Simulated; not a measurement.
**Molecular dynamics of BH$_{7}$NP**

Input file:

```yaml
crystal:
  periodic: [false, false, false]
  atoms:
    - { symbol: B, position_ang: [0.062471, 0.171496, 0.407238] }
    - { symbol: "N", position_ang: [-0.121967, -0.199886, 1.89863] }
    - { symbol: H, position_ang: [-0.898191, -0.800681, 2.158214] }
    - { symbol: H, position_ang: [0.704934, -0.355501, 2.466755] }
    - { symbol: H, position_ang: [1.207241, 0.232352, 0.02528] }
    - { symbol: H, position_ang: [-0.782576, -0.268006, -0.335589] }
    - { symbol: P, position_ang: [-0.451916, 2.332336, 0.272958] }
    - { symbol: H, position_ang: [-1.723276, 2.566549, 0.883754] }
    - { symbol: H, position_ang: [0.300934, 3.057475, 1.248297] }
    - { symbol: H, position_ang: [-0.388353, 1.122166, 1.501064] }
basis:
  gaussian: { orbitals: def2-SVP }
hamiltonian:
  xc: b3lyp
md:
  timestep: 0.5
  n_steps: 200
  ensemble: nve
  temperature: 300.0
  initial_velocities: maxwell_boltzmann
  seed: 10290
```

Launched with:

```bash
$ dft run input.yaml --threads 1 --pin off --max-ram 2048MiB --backend cpu --events-out ev --progress --plain --runs-dir out
```

It starts at the highest image of a converged band. Of that band: Neighbouring images differ by up to 1.7 eV, so the band resolves the path poorly. A vibrational analysis at the climbing image gives one clearly imaginary mode, 1339i cm⁻¹: a first-order saddle point.

Output, in part (one step line in 3, the closing report, with atoms numbered from 0):

```
md step     0: t =     0.00 fs  T =   300.0 K  F+E_penalty+E_count = -11564.01442701 eV  E_kin = 0.310224 eV  conserved = -11563.70420301 eV  (25 SCF iters)
md step     3: t =     1.50 fs  T =   231.5 K  F+E_penalty+E_count = -11563.94253464 eV  E_kin = 0.239376 eV  conserved = -11563.70315859 eV  (28 SCF iters)
md step     6: t =     3.00 fs  T =   130.7 K  F+E_penalty+E_count = -11563.83748309 eV  E_kin = 0.135128 eV  conserved = -11563.70235509 eV  (28 SCF iters)
md step     9: t =     4.50 fs  T =    99.7 K  F+E_penalty+E_count = -11563.80567219 eV  E_kin = 0.103146 eV  conserved = -11563.70252596 eV  (24 SCF iters)
md step    12: t =     6.00 fs  T =   126.7 K  F+E_penalty+E_count = -11563.83390838 eV  E_kin = 0.131066 eV  conserved = -11563.70284196 eV  (30 SCF iters)
md step    15: t =     7.50 fs  T =   165.2 K  F+E_penalty+E_count = -11563.87420371 eV  E_kin = 0.170799 eV  conserved = -11563.70340481 eV  (30 SCF iters)
md step    18: t =     9.00 fs  T =   154.2 K  F+E_penalty+E_count = -11563.86279107 eV  E_kin = 0.159503 eV  conserved = -11563.70328796 eV  (25 SCF iters)
md step    21: t =    10.50 fs  T =   120.6 K  F+E_penalty+E_count = -11563.82696049 eV  E_kin = 0.124662 eV  conserved = -11563.70229825 eV  (28 SCF iters)
md step    24: t =    12.00 fs  T =   168.0 K  F+E_penalty+E_count = -11563.87658062 eV  E_kin = 0.173756 eV  conserved = -11563.70282485 eV  (29 SCF iters)
md step    27: t =    13.50 fs  T =   237.9 K  F+E_penalty+E_count = -11563.94981607 eV  E_kin = 0.246047 eV  conserved = -11563.70376895 eV  (29 SCF iters)
md step    30: t =    15.00 fs  T =   226.1 K  F+E_penalty+E_count = -11563.93670460 eV  E_kin = 0.233774 eV  conserved = -11563.70293094 eV  (28 SCF iters)
md step    33: t =    16.50 fs  T =   217.2 K  F+E_penalty+E_count = -11563.92675898 eV  E_kin = 0.224565 eV  conserved = -11563.70219356 eV  (28 SCF iters)
md step    36: t =    18.00 fs  T =   298.8 K  F+E_penalty+E_count = -11564.01189416 eV  E_kin = 0.308947 eV  conserved = -11563.70294736 eV  (26 SCF iters)
md step    39: t =    19.50 fs  T =   396.2 K  F+E_penalty+E_count = -11564.11370449 eV  E_kin = 0.409745 eV  conserved = -11563.70395946 eV  (28 SCF iters)
md step    42: t =    21.00 fs  T =   421.1 K  F+E_penalty+E_count = -11564.13877870 eV  E_kin = 0.435468 eV  conserved = -11563.70331089 eV  (28 SCF iters)
md step    45: t =    22.50 fs  T =   464.2 K  F+E_penalty+E_count = -11564.18268171 eV  E_kin = 0.480023 eV  conserved = -11563.70265853 eV  (27 SCF iters)
md step    48: t =    24.00 fs  T =   595.6 K  F+E_penalty+E_count = -11564.31972426 eV  E_kin = 0.615916 eV  conserved = -11563.70380823 eV  (27 SCF iters)
md step    51: t =    25.50 fs  T =   701.3 K  F+E_penalty+E_count = -11564.42915265 eV  E_kin = 0.725193 eV  conserved = -11563.70395925 eV  (27 SCF iters)
md step    54: t =    27.00 fs  T =   738.8 K  F+E_penalty+E_count = -11564.46762416 eV  E_kin = 0.763954 eV  conserved = -11563.70366992 eV  (27 SCF iters)
md step    57: t =    28.50 fs  T =   747.1 K  F+E_penalty+E_count = -11564.47540370 eV  E_kin = 0.772599 eV  conserved = -11563.70280509 eV  (28 SCF iters)
md step    60: t =    30.00 fs  T =   832.7 K  F+E_penalty+E_count = -11564.56340032 eV  E_kin = 0.861069 eV  conserved = -11563.70233096 eV  (28 SCF iters)
md step    63: t =    31.50 fs  T =  1034.1 K  F+E_penalty+E_count = -11564.77325819 eV  E_kin = 1.069377 eV  conserved = -11563.70388136 eV  (27 SCF iters)
md step    66: t =    33.00 fs  T =  1180.3 K  F+E_penalty+E_count = -11564.92512624 eV  E_kin = 1.220562 eV  conserved = -11563.70456406 eV  (27 SCF iters)
md step    69: t =    34.50 fs  T =  1210.6 K  F+E_penalty+E_count = -11564.95449248 eV  E_kin = 1.251849 eV  conserved = -11563.70264383 eV  (27 SCF iters)
md step    72: t =    36.00 fs  T =  1327.1 K  F+E_penalty+E_count = -11565.07516599 eV  E_kin = 1.372310 eV  conserved = -11563.70285603 eV  (27 SCF iters)
md step    75: t =    37.50 fs  T =  1507.2 K  F+E_penalty+E_count = -11565.26334732 eV  E_kin = 1.558616 eV  conserved = -11563.70473152 eV  (25 SCF iters)
md step    78: t =    39.00 fs  T =  1559.5 K  F+E_penalty+E_count = -11565.31635615 eV  E_kin = 1.612686 eV  conserved = -11563.70367046 eV  (27 SCF iters)
md step    81: t =    40.50 fs  T =  1563.3 K  F+E_penalty+E_count = -11565.31990237 eV  E_kin = 1.616612 eV  conserved = -11563.70329052 eV  (28 SCF iters)
md step    84: t =    42.00 fs  T =  1574.8 K  F+E_penalty+E_count = -11565.33184309 eV  E_kin = 1.628457 eV  conserved = -11563.70338645 eV  (28 SCF iters)
md step    87: t =    43.50 fs  T =  1593.8 K  F+E_penalty+E_count = -11565.35105880 eV  E_kin = 1.648156 eV  conserved = -11563.70290237 eV  (27 SCF iters)
md step    90: t =    45.00 fs  T =  1659.8 K  F+E_penalty+E_count = -11565.41979676 eV  E_kin = 1.716373 eV  conserved = -11563.70342349 eV  (28 SCF iters)
md step    93: t =    46.50 fs  T =  1707.9 K  F+E_penalty+E_count = -11565.47025203 eV  E_kin = 1.766083 eV  conserved = -11563.70416887 eV  (27 SCF iters)
md step    96: t =    48.00 fs  T =  1673.5 K  F+E_penalty+E_count = -11565.43336838 eV  E_kin = 1.730548 eV  conserved = -11563.70282053 eV  (27 SCF iters)
md step    99: t =    49.50 fs  T =  1702.6 K  F+E_penalty+E_count = -11565.46308033 eV  E_kin = 1.760608 eV  conserved = -11563.70247270 eV  (27 SCF iters)
md step   102: t =    51.00 fs  T =  1817.1 K  F+E_penalty+E_count = -11565.58368124 eV  E_kin = 1.879062 eV  conserved = -11563.70461901 eV  (27 SCF iters)
md step   105: t =    52.50 fs  T =  1800.3 K  F+E_penalty+E_count = -11565.56577334 eV  E_kin = 1.861618 eV  conserved = -11563.70415501 eV  (27 SCF iters)
md step   108: t =    54.00 fs  T =  1688.8 K  F+E_penalty+E_count = -11565.44908935 eV  E_kin = 1.746382 eV  conserved = -11563.70270707 eV  (27 SCF iters)
md step   111: t =    55.50 fs  T =  1641.5 K  F+E_penalty+E_count = -11565.40040647 eV  E_kin = 1.697444 eV  conserved = -11563.70296213 eV  (27 SCF iters)
md step   114: t =    57.00 fs  T =  1655.8 K  F+E_penalty+E_count = -11565.41502443 eV  E_kin = 1.712195 eV  conserved = -11563.70282955 eV  (27 SCF iters)
md step   117: t =    58.50 fs  T =  1737.1 K  F+E_penalty+E_count = -11565.49933170 eV  E_kin = 1.796333 eV  conserved = -11563.70299870 eV  (27 SCF iters)
md step   120: t =    60.00 fs  T =  1850.8 K  F+E_penalty+E_count = -11565.61790584 eV  E_kin = 1.913881 eV  conserved = -11563.70402456 eV  (27 SCF iters)
md step   123: t =    61.50 fs  T =  1885.9 K  F+E_penalty+E_count = -11565.65399172 eV  E_kin = 1.950125 eV  conserved = -11563.70386649 eV  (27 SCF iters)
md step   126: t =    63.00 fs  T =  1862.0 K  F+E_penalty+E_count = -11565.62843087 eV  E_kin = 1.925438 eV  conserved = -11563.70299251 eV  (27 SCF iters)
md step   129: t =    64.50 fs  T =  1871.1 K  F+E_penalty+E_count = -11565.63853430 eV  E_kin = 1.934897 eV  conserved = -11563.70363764 eV  (27 SCF iters)
md step   132: t =    66.00 fs  T =  1844.4 K  F+E_penalty+E_count = -11565.61155255 eV  E_kin = 1.907256 eV  conserved = -11563.70429696 eV  (24 SCF iters)
md step   135: t =    67.50 fs  T =  1735.3 K  F+E_penalty+E_count = -11565.49706614 eV  E_kin = 1.794439 eV  conserved = -11563.70262730 eV  (27 SCF iters)
md step   138: t =    69.00 fs  T =  1707.0 K  F+E_penalty+E_count = -11565.46802961 eV  E_kin = 1.765142 eV  conserved = -11563.70288729 eV  (27 SCF iters)
md step   141: t =    70.50 fs  T =  1746.6 K  F+E_penalty+E_count = -11565.50963547 eV  E_kin = 1.806078 eV  conserved = -11563.70355731 eV  (28 SCF iters)
md step   144: t =    72.00 fs  T =  1774.4 K  F+E_penalty+E_count = -11565.53806067 eV  E_kin = 1.834854 eV  conserved = -11563.70320672 eV  (27 SCF iters)
md step   147: t =    73.50 fs  T =  1813.5 K  F+E_penalty+E_count = -11565.57860846 eV  E_kin = 1.875331 eV  conserved = -11563.70327730 eV  (28 SCF iters)
md step   150: t =    75.00 fs  T =  1850.0 K  F+E_penalty+E_count = -11565.61694350 eV  E_kin = 1.913083 eV  conserved = -11563.70386053 eV  (24 SCF iters)
md step   153: t =    76.50 fs  T =  1824.1 K  F+E_penalty+E_count = -11565.58987334 eV  E_kin = 1.886300 eV  conserved = -11563.70357362 eV  (28 SCF iters)
md step   156: t =    78.00 fs  T =  1772.8 K  F+E_penalty+E_count = -11565.53604642 eV  E_kin = 1.833194 eV  conserved = -11563.70285234 eV  (27 SCF iters)
md step   159: t =    79.50 fs  T =  1769.5 K  F+E_penalty+E_count = -11565.53310675 eV  E_kin = 1.829773 eV  conserved = -11563.70333361 eV  (28 SCF iters)
md step   162: t =    81.00 fs  T =  1778.0 K  F+E_penalty+E_count = -11565.54186509 eV  E_kin = 1.838579 eV  conserved = -11563.70328591 eV  (27 SCF iters)
md step   165: t =    82.50 fs  T =  1800.8 K  F+E_penalty+E_count = -11565.56527330 eV  E_kin = 1.862136 eV  conserved = -11563.70313694 eV  (28 SCF iters)
md step   168: t =    84.00 fs  T =  1836.5 K  F+E_penalty+E_count = -11565.60310006 eV  E_kin = 1.899073 eV  conserved = -11563.70402716 eV  (24 SCF iters)
md step   171: t =    85.50 fs  T =  1798.6 K  F+E_penalty+E_count = -11565.56338033 eV  E_kin = 1.859888 eV  conserved = -11563.70349246 eV  (28 SCF iters)
md step   174: t =    87.00 fs  T =  1742.7 K  F+E_penalty+E_count = -11565.50481211 eV  E_kin = 1.802139 eV  conserved = -11563.70267324 eV  (27 SCF iters)
md step   177: t =    88.50 fs  T =  1759.3 K  F+E_penalty+E_count = -11565.52245743 eV  E_kin = 1.819276 eV  conserved = -11563.70318101 eV  (27 SCF iters)
md step   180: t =    90.00 fs  T =  1797.8 K  F+E_penalty+E_count = -11565.56283917 eV  E_kin = 1.859091 eV  conserved = -11563.70374775 eV  (27 SCF iters)
md step   183: t =    91.50 fs  T =  1797.5 K  F+E_penalty+E_count = -11565.56206871 eV  E_kin = 1.858753 eV  conserved = -11563.70331534 eV  (27 SCF iters)
md step   186: t =    93.00 fs  T =  1808.8 K  F+E_penalty+E_count = -11565.57332259 eV  E_kin = 1.870448 eV  conserved = -11563.70287506 eV  (24 SCF iters)
md step   189: t =    94.50 fs  T =  1872.2 K  F+E_penalty+E_count = -11565.63971681 eV  E_kin = 1.936046 eV  conserved = -11563.70367045 eV  (27 SCF iters)
md step   192: t =    96.00 fs  T =  1914.9 K  F+E_penalty+E_count = -11565.68386218 eV  E_kin = 1.980180 eV  conserved = -11563.70368195 eV  (28 SCF iters)
md step   195: t =    97.50 fs  T =  1911.7 K  F+E_penalty+E_count = -11565.68074695 eV  E_kin = 1.976815 eV  conserved = -11563.70393204 eV  (27 SCF iters)
md step   198: t =    99.00 fs  T =  1839.7 K  F+E_penalty+E_count = -11565.60590522 eV  E_kin = 1.902398 eV  conserved = -11563.70350728 eV  (28 SCF iters)
md step   200: t =   100.00 fs  T =  1774.9 K  F+E_penalty+E_count = -11565.53822383 eV  E_kin = 1.835387 eV  conserved = -11563.70283704 eV  (25 SCF iters)
Total energy: -11565.53851285 eV, -425.0257009436 hartree
Atom 0 at     0.457603    -1.604748     0.769681 Å, force     0.557332     0.738195     1.037222 eV/Å
Atom 1 at     0.236290    -1.457725     2.145017 Å, force    -0.130956     0.116272    -0.613548 eV/Å
Atom 2 at    -0.718993    -1.176367     2.424112 Å, force     1.041402    -0.349179     0.491361 eV/Å
Atom 3 at     1.035778    -1.421000     2.795676 Å, force    -1.029684     0.075883    -0.102767 eV/Å
Atom 4 at     1.576012    -1.639265     0.365521 Å, force     0.439849    -0.420430    -0.150662 eV/Å
Atom 5 at    -0.441376    -1.469020     0.038615 Å, force    -0.878736    -0.157416    -0.662215 eV/Å
Atom 6 at    -0.816905     3.528112     0.155752 Å, force     0.362895     1.603251    -0.696191 eV/Å
Atom 7 at    -0.837816     2.694736    -1.002438 Å, force    -0.051773     0.118836    -0.149074 eV/Å
Atom 8 at     0.629646     3.461282     0.239147 Å, force    -0.393359     0.121958    -0.026754 eV/Å
Atom 9 at    -0.822945     4.887790    -0.622014 Å, force     0.083031    -1.847370     0.872627 eV/Å
Dipole moment:     0.022731     0.075814     0.290433 e Å
```

The run went to its last step. The conserved energy stayed within 0.21 meV per atom of its start (net change 0.14 meV per atom), so the integration is sound. The kinetic energy rose, since the run started high on the potential surface and went downhill. It ends in pieces (BH4N + H3P), so much of that is their flight and rotation, not heat. A run of 0.1 ps of so small a system gives no equilibrium averages. The orbitals stay closed-shell, which can raise the energy where a bond breaks towards radicals; this wasn't checked here.

Between its relaxed ends the band would form B1–P7, N2–H10 and break P7–H10. These pairs go: B1–P7 2.23 → 5.32 Å, N2–H10 1.41 → 7.00 Å, P7–H10 1.73 → 1.57 Å. In the last frame they stand as before the step (other bonds may differ from the relaxed reactants and products). It ends as BH4N + H3P. Pairs count as bonded within 1.25 times the sum of covalent radii (0.12 Å more for H–H).

Last frame:

```xyz
10
Properties=species:S:1:pos:R:3
B 0.458 -1.605 0.770
N 0.236 -1.458 2.145
H -0.719 -1.176 2.424
H 1.036 -1.421 2.796
H 1.576 -1.639 0.365
H -0.441 -1.469 0.039
P -0.817 3.528 0.156
H -0.838 2.695 -1.002
H 0.630 3.461 0.239
H -0.823 4.888 -0.622
```

Time of the run: 9.1 min on 1 thread of Arm Neoverse V1, on a shared host, peak memory 0.17 GiB.
